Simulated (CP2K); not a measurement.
# CH3AlO (Al(CO)H3) at AM1

Aim: the energy change on altering one bond length of CH3AlO (Al(CO)H3) at AM1, from 2 runs. 

Program for the calculation: CP2K 2026.2.

4 further runs of the same task are left out: 2 that didn't finish, 2 set aside as unsound or not needed.

## (1) The molecule

The species is CH3AlO (6 atoms), meant as a singlet with charge 0. SMILES: `[H][Al]([H])([H])<-[C-]#[O+]`. Geometry: a GFN2-xTB relaxation, a rough one for these elements and not checked as a minimum.

Bond lengths: Al1–C2 2.094 Å, C2–O3 1.126 Å, Al1–H4 1.577 Å, Al1–H5 1.545 Å, Al1–H6 1.577 Å. Angles: Al1–C2–O3 141.2°, C2–Al1–H4 78.4°, C2–Al1–H5 133.6°, C2–Al1–H6 78.3°, H4–Al1–H5 118.1°, H4–Al1–H6 119.8°, H5–Al1–H6 118.1°.

## (2) The energy at AM1

Contents of run.inp:

```
&GLOBAL
 PROJECT run
 RUN_TYPE ENERGY
 PRINT_LEVEL MEDIUM
&END GLOBAL
&FORCE_EVAL
 METHOD Quickstep
 &DFT
  CHARGE 0
  MULTIPLICITY 1
  ! Quickstep
  &QS
   METHOD AM1
   EPS_DEFAULT 1.0E-10
   &SE
    &COULOMB
     CUTOFF [angstrom] 50
     RC_RANGE [angstrom] 0
    &END COULOMB
    &EXCHANGE
     CUTOFF [angstrom] 50
     RC_RANGE [angstrom] 0
    &END EXCHANGE
   &END SE
  &END QS
  ! cluster boundary conditions
  &POISSON
   PERIODIC NONE
   POISSON_SOLVER ANALYTIC
  &END POISSON
  ! SCF settings
  &SCF
   SCF_GUESS ATOMIC
   EPS_SCF 1.0E-07
   MAX_SCF 50
   &OT ON
    MINIMIZER DIIS
    PRECONDITIONER FULL_ALL
   &END OT
   &OUTER_SCF
    EPS_SCF 1.0E-07
    MAX_SCF 10
   &END OUTER_SCF
  &END SCF
  &PRINT
   &MOMENTS
    PERIODIC F
    REFERENCE COM
    MAX_MOMENT 1
   &END MOMENTS
   &MO_CUBES
    NLUMO 1
    NHOMO -1
    WRITE_CUBE F
   &END MO_CUBES
   &HIRSHFELD OFF
   &END HIRSHFELD
  &END PRINT
 &END DFT
 &SUBSYS
  &CELL
   ABC [angstrom] 12.5 11.8 14.1
   PERIODIC NONE
  &END CELL
  &COORD
   SCALED T
   Al   0.47522320   0.50931186   0.43747695
   C    0.50548800   0.54888559   0.57971099
   O    0.53779440   0.51008475   0.64677057
   H    0.60037280   0.49394915   0.44298404
   H    0.42859840   0.57689322   0.35322943
   H    0.39962720   0.42310678   0.49050674
  &END COORD
 &END SUBSYS
&END FORCE_EVAL
```

Command:

```bash
$ OMP_NUM_THREADS=1 cp2k.psmp -i run.inp -o run.out
```

Log:

```text
CP2K| version string:                                       CP2K version 2026.2
[...]
 GLOBAL| Method name                                                        CP2K
[...]
 GLOBAL| Run type                                                         ENERGY
[...]
                             - Atoms:                                          6
[...]
                             - Spherical basis functions:                     15
[...]
 Number of electrons:                                                         16
[...]
     1 OT DIIS     0.15E+00    0.0     0.34792991       -16.8196608682 -1.68E+01
[...]
     5 OT DIIS     0.15E+00    0.0     0.00000007       -19.7619338800 -1.89E-12
  *** SCF run converged in     5 steps ***
  Core-core repulsion energy [eV]:                            602.38771116547855
  Core Hamiltonian energy [eV]:                              -837.61686264430875
  Two-electron integral energy [eV]:                         -605.04083415579896
  Electronic energy [eV]:                                   -1140.13727972220818
  Total energy [eV]:                                         -537.74956855672963
  Atomic reference energy [eV]:                               537.74370517920443
  Heat of formation [kcal/mol]:                                -0.13521270858834
[...]
 SE_DIPOLE| Moment [Debye]         -0.31718681      -1.01259951      -2.45708590
 SE_DIPOLE| Derivative [a.u.]       0.00000000       0.00000000       0.00000000
 *** WARNING in qs_scf_post_se.F:140 :: Printing of MO cube files not ***
 *** implemented for Semi-Empirical method.                           ***
 ENERGY| Total FORCE_EVAL ( QS ) energy [hartree]            -19.761933880006051
[...]
```

Wall time 1.1 s (1 thread of Arm Neoverse N1, shared host); peak memory 0.14 GiB.

## (3) The distorted shape, same level

Contents of job.inp:

```
&force_eval
 method QS
 &dft
  charge 0
  multiplicity 1
  &qs
   method AM1
   eps_default 1.0E-10
   &se
    &coulomb
     cutoff [angstrom] 50
     rc_range [angstrom] 0
    &end
    &exchange
     cutoff [angstrom] 50
     rc_range [angstrom] 0
    &end
   &end
  &end
  &poisson
   periodic NONE
   poisson_solver ANALYTIC
  &end
  # SCF settings
  &scf
   scf_guess ATOMIC
   eps_scf 1.0E-07
   max_scf 50
   &ot ON
    minimizer DIIS
    preconditioner FULL_ALL
   &end
   &outer_scf
    eps_scf 1.0E-07
    max_scf 10
   &end
  &end
  # extra output
  &print
   &moments
    periodic F
    reference COM
    max_moment 1
   &end
   &mo_cubes
    nlumo 1
    nhomo -1
    write_cube F
   &end
   &hirshfeld OFF
   &end
  &end
 &end
 &subsys
  &cell
   abc [angstrom] 13.1 12.4 14.1
   periodic NONE
  &end
  &coord
   SCALED T
   Al   0.49799786   0.53347117   0.43747695
   C    0.52687649   0.57113004   0.57971099
   O    0.55770321   0.53420665   0.64677057
   H    0.61741542   0.51885181   0.44298404
   H    0.45350855   0.59778246   0.35322943
   H    0.38258458   0.40221754   0.52232426
  &end
 &end
&end
&global
 project_name job
 run_type ENERGY
 print_level MEDIUM
&end
```

Command:

```bash
$ OMP_NUM_THREADS=1 cp2k.psmp job.inp > job.out
```

Log:

```text
CP2K| version string:                                       CP2K version 2026.2
[...]
 GLOBAL| Method name                                                        CP2K
[...]
 GLOBAL| Run type                                                         ENERGY
[...]
                             - Atoms:                                          6
[...]
                             - Spherical basis functions:                     15
[...]
 Number of electrons:                                                         16
[...]
     1 OT DIIS     0.15E+00    0.0     0.34733535       -16.9099988003 -1.69E+01
[...]
    39 OT DIIS     0.15E+00    0.0     0.00000006       -19.6470263672 -1.99E-13
  *** SCF run converged in    39 steps ***
  Core-core repulsion energy [eV]:                            587.55462115394243
  Core Hamiltonian energy [eV]:                              -834.50040023060376
  Two-electron integral energy [eV]:                         -575.35399408382148
  Electronic energy [eV]:                                   -1122.17739727251455
  Total energy [eV]:                                         -534.62277611857201
  Atomic reference energy [eV]:                               537.74370517920443
  Heat of formation [kcal/mol]:                                71.97033958487270
[...]
 SE_DIPOLE| Moment [Debye]         -0.59222269      -1.35480886      -2.20653784
 SE_DIPOLE| Derivative [a.u.]       0.00000000       0.00000000       0.00000000
 *** WARNING in qs_scf_post_se.F:140 :: Printing of MO cube files not ***
 *** implemented for Semi-Empirical method.                           ***
 ENERGY| Total FORCE_EVAL ( QS ) energy [hartree]            -19.647026367229770
[...]
```

Wall time 1.3 s (1 thread of Arm Neoverse N1, shared host); peak memory 0.14 GiB.

## (4) What came out

At AM1:

```
                                                          quantity          value
                                         first shape: total energy   -19.76193 Eh
                                        first shape: dipole moment         2.68 D
                                    first shape: heat of formation  -0.1 kcal/mol
                                     distorted shape: total energy   -19.64703 Eh
                                    distorted shape: dipole moment         2.66 D
                                distorted shape: heat of formation  72.0 kcal/mol
energy change with the Al1–H6 bond stretched from 1.577 to 2.523 Å       3.127 eV
```

In words: With the Al1–H6 bond stretched from 1.577 to 2.523 Å the energy rises by 3.13 eV (302 kJ/mol). The first shape isn't relaxed at this level, so the change isn't measured from a minimum.
